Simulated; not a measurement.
Lattice constants (Å) in related cells

A. InP (zinc blende, F-43m)
B. LaB6 (Pm-3m)

Plane-wave PAW calculations with the program, its PAW set soft_1. Each column's cells are at rest at that level. Cells are local rest points, mostly with their start's symmetry. Distinct lengths of the conventional cell; for sheets those of the run's cell.

```csv
system,PBE,r2SCAN (own geometry)
A,5.960,5.908
B,4.154,4.152
```

With PBE the first length of A exceeds that of B by 1.806 Å. With r2SCAN (own geometry) the first length of A exceeds that of B by 1.756 Å.
